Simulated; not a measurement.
Input file:

```yaml
crystal:
  periodic: [false, false, false]
  atoms:
    - {symbol: B, position_ang: [0.000000, -0.064315, 1.581796]}
    - {symbol: Al, position_ang: [0.000000, 0.171290, -0.481453]}
    - {symbol: H, position_ang: [0.000000, -3.895434, -4.078089]}
basis:
  gaussian: {orbitals: 6-31G}
magnetization: {spin_polarized: false, initial_magnetization: 1}
correlation: {method: ccsd_t, electrons: outside_noble_gas}
```

```sh
$ dft run in.yaml --threads 1 --pin off --events-out ev --progress --plain --max-ram 2393MiB
```

Output:

```
296 factors; integrals over basis functions are off by at most 1.6e-4 eV
mean field evaluation 1: about -7254.2850 eV, gradient 1.4e1 eV
mean field evaluation 2: about -7254.2918 eV, gradient 1.4e1 eV
mean field evaluation 4: about -7260.2593 eV, gradient 8.9e0 eV
mean field evaluation 8: about -7261.0715 eV, gradient 2.6e0 eV
mean field evaluation 16: about -7261.1345 eV, gradient 3.2e-5 eV
mean field evaluation 32: about -7261.3204 eV, gradient 7.6e-3 eV
mean field evaluation 64: about -7260.6393 eV, gradient 7.0e0 eV
mean field evaluation 96: about -7257.8556 eV, gradient 7.0e-1 eV
mean field evaluation 128: about -7261.3200 eV, gradient 2.2e-2 eV
mean field evaluation 160: about -7261.3204 eV, gradient 9.8e-3 eV
...
mean field -7261.32053053 eV, -266.8486075973 hartree, gradient 8.1e-11 eV, S^2 0.750000; 18 other end points of the search recorded, 0 dependent functions left out
...
determinant -7261.32053053 eV, -266.8486075973 hartree, with singles and doubles -7263.93411667 eV, -266.9446551163 hartree
determinant -7261.32005904 eV, -266.8485902703 hartree, with singles and doubles -7263.93266676 eV, -266.9446018332 hartree
determinant -7261.30924393 eV, -266.8481928223 hartree, with singles and doubles -7263.80921609 eV, -266.9400651046 hartree
determinant -7261.13450009 eV, -266.8417711047 hartree, with singles and doubles -7264.48996999 eV, -266.9650823490 hartree
determinant -7261.13425387 eV, -266.8417620561 hartree, with singles and doubles -7264.48963277 eV, -266.9650699564 hartree
determinant -7258.12320420 eV, -266.7311080218 hartree, with singles and doubles -7263.37358450 eV, -266.9240559388 hartree
determinant -7257.95699291 eV, -266.7249998695 hartree, with singles and doubles -7263.38039172 eV, -266.9243060995 hartree
determinant -7261.13450009 eV, -266.8417711047 hartree, with singles and doubles -7264.49006482 eV, -266.9650858340 hartree
determinant -7261.13425387 eV, -266.8417620561 hartree, with singles and doubles -7264.48973455 eV, -266.9650736965 hartree
determinant -7257.95699291 eV, -266.7249998695 hartree, with singles and doubles -7265.19108636 eV, -266.9908479004 hartree
unrestricted determinant -7263.04226554 eV, -266.9118801916 hartree, S^2 2.1541
6 core orbitals not correlated: weight in the atoms' cores, before any rotation towards them, 1.000 or more for the frozen orbitals, at most 0.000 for the correlated occupied ones
reference -7257.95699291 eV, -266.7249998695 hartree; 4, 3 occupied and 14, 15 virtual orbitals, 296 factors
second order -4.83569306 eV of doubles, -0.01875892 eV of singles
...
cycle   4  -7.23409711 eV  change   -1.5e-6 eV  update   2.3e-6
cycle   5  -7.23410316 eV  change   -6.1e-6 eV  update   2.1e-6
cycle   6  -7.23410672 eV  change   -3.6e-6 eV  update   1.3e-6
cycle   7  -7.23410885 eV  change   -2.1e-6 eV  update   1.1e-6
cycle   8  -7.23410902 eV  change   -1.7e-7 eV  update   8.6e-7
cycle   9  -7.23410910 eV  change   -8.6e-8 eV  update   8.0e-7
cycle  10  -7.23410883 eV  change    2.7e-7 eV  update   7.5e-7
cycle  11  -7.23410900 eV  change   -1.7e-7 eV  update   6.6e-7
cycle  12  -7.23411022 eV  change   -1.2e-6 eV  update   6.0e-7
cycle  13  -7.23411106 eV  change   -8.4e-7 eV  update   4.8e-7
perturbative correction -0.45057787 eV, -0.0165584312 hartree
WARN: the results are in doubt because among natural orbitals full CI differs from the method by +0.196 eV
Total energy: -7265.64168184 eV, -267.0074069787 hartree
In doubt: among natural orbitals full CI differs from the method by +0.196 eV
```

The determinant lies 3.36 eV above the lowest one of its kind in the log. The T1 diagnostic is 0.524, too large for the energy to be relied on.

Ran on 1 thread of Arm Neoverse V2, shared host: 2.9 s wall, 0.07 GiB peak host memory.
